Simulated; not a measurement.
`CCCCCC` + H₂S → `CCCCS` + `CC`  (substitution at a C–C bond)

Calculated with an electronic-structure code (gas phase, PBE0-D4/def2-TZVP geometries, no zero-point term in ΔE). CBS: MP2 limit from def2 TZ/QZ plus the TZ coupled-cluster correction, frozen cores. This one scheme is used for every species. Functionals use def2-TZVPP. B3LYP here is the variant with VWN-RPA as its local correlation; programs differ in this. Each species was taken in one conformer, which may not be the lowest.

```tsv
level	ΔE (kJ/mol)	difference from CCSD(T)/CBS
PBE0-D4	1.2	-3.3
B3LYP-D4	0.7	-3.8
PBE	-6.9	-11.4
r2SCAN	-1.7	-6.2
PBE0	-4.1	-8.6
HF/def2-TZVPP	-6.2	-10.7
SCS-MP2/def2-TZVPP	3.3	-1.2
CCSD/def2-TZVPP	6.8	2.3
SCS-MP2/def2-QZVPP	1.7	-2.8
CCSD/CBS(def2)	4.3	-0.2
CCSD(T)/CBS	4.5	0
```

Largest T1 diagnostic among the species: 0.009.

In def2-TZVPP, CCSD(T) changes the Hartree–Fock value by +13.2 kJ/mol (the triples alone add +0.2 kJ/mol) and MP2 changes it by +11.8 kJ/mol. The D4 term adds +8.6 kJ/mol with B3LYP and +5.3 kJ/mol with PBE0; it sums over pairs of atoms, weighted by their polarisabilities, and B3LYP, whose exchange is more repulsive, gets the larger term.

CCSD(T)/CBS has its own doubt, a few kJ/mol and more with outer-core shells, so smaller differences from it don't rank the levels.

Wall times of runs on species here (3 to 20 atoms): PBE0-D4/def2-TZVPP single point (4 runs), 0.25 to 4.6 s each on 2 to 4 threads, plus one NVIDIA H100 GPU for one of the runs; CCSD(T)/def2-QZVPP single point (2 runs), 8 s to 4.8 min each on 2 threads. They ran on AMD EPYC 7R13 or Arm Neoverse V1 (where recorded). Some hosts and some GPUs were shared with other jobs. The program was a development build.
